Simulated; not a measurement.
**BSiH (singlet): trial inputs and their diagnosis at distance Si1–B2 = 2.468 Å**

2 inputs are run for BSiH (singlet) as typed; the log has to tell whether the result can be used and what must change.

Computed with an electronic-structure code, Gaussian basis. Level: the settings change from run to run.

24 further runs of the same task are left out: 3 for a known fault of the program, 15 that didn't finish, 6 set aside as unsound or not needed.

### 1 What is computed

The geometry derives from a PBE0/def2-TZVP stationary point (not a proven minimum). One bond is set to the value named and the two fragments are kept rigid.

3 atoms, charge 0, spin multiplicity 1.

Atoms are counted from 1 here; the program's logs count them from 0.

Bond lengths: Si1–H3 1.516 Å.

### 2 Try 1

in.yaml

```yaml
crystal:
  periodic: [false, false, false]
  atoms:
    - {symbol: Si, position_ang: [0.000000, 0.000000, 0.317378]}
    - {symbol: B, position_ang: [0.000000, 0.000000, -2.150622]}
    - {symbol: H, position_ang: [0.000000, 0.000000, 1.833243]}
basis:
  gaussian: {orbitals: 6-31G}
magnetization: {spin_polarized: false}
correlation: {method: CCSDT(Q), electrons: outside_noble_gas}
```

Command:

```console
$ dft run in.yaml --threads 1 --pin off --events-out ev --progress --plain --max-ram 2393MiB
```

Log:

```text
Error: YAML parse error: error: line 10 column 23: unknown variant `CCSDT(Q)`, expected one of mp2, rpa, ccsd, ccsd_t, bccd, bccd_t, ccsdt, ccsdt_q, ccsdt_q_b, ccsdtq, fci, sc_nevpt2, fic_nevpt4_sd, fic_mrcisd_q, fic_mrcisd_q_relaxed
  --> <input>:10:23
   |
 8 |   gaussian: {orbitals: 6-31G}
 9 | magnetization: {spin_polarized: false}
10 | correlation: {method: CCSDT(Q), electrons: outside_noble_gas}
   |                       ^ unknown variant `CCSDT(Q)`, expected one of mp2, rpa, ccsd, ccsd_t, bccd, bccd_t, ccsdt, ccsdt_q, ccsdt_q_b, ccsdtq, fci, sc_nevpt2, fic_nevpt4_sd, fic_mrcisd_q, fic_mrcisd_q_relaxed
```

It took 0.03 s on 1 thread of Arm Neoverse V1, shared host.

What is wrong: The run was refused. The method's name isn't one that the program knows. Cure: name one from the list in the message.

### 3 Try 2

in.yaml

```yaml
crystal:
  periodic: [false, false, false]
  atoms:
    - {symbol: Si, position_ang: [0.000000, 0.000000, 0.317378]}
    - {symbol: B, position_ang: [0.000000, 0.000000, -2.150622]}
    - {symbol: H, position_ang: [0.000000, 0.000000, 1.833243]}
basis:
  gaussian: {orbitals: cc-pVDZ}
correlation: {method: fic_mrcisd_q, electrons: outside_noble_gas, active_space: {window: {electrons: 2, orbitals: 2}}}
accuracy: high
magnetization: {spin_polarized: true, initial_magnetization: 0}
```

Same command.

Log:

```text
Error: invalid value for `correlation.active_space`: it starts from restricted Hartree–Fock orbitals; set hamiltonian.xc: hf without magnetization.spin_polarized
```

It took 0.03 s on 1 thread of Arm Neoverse V1, shared host.

**Diagnosis.** The run was refused. An active space is asked on unrestricted orbitals. To mend it, drop spin_polarized: true.

### 4 How the runs ended

```csv
try,level,ended,cause,time
1,'CCSDT(Q)'/6-31G,refused,the method's name isn't one that the program knows,0.03 s
2,"MRCISD+Q(2,2)/cc-pVDZ",refused,an active space is asked on unrestricted orbitals,0.03 s
```

2 refused.
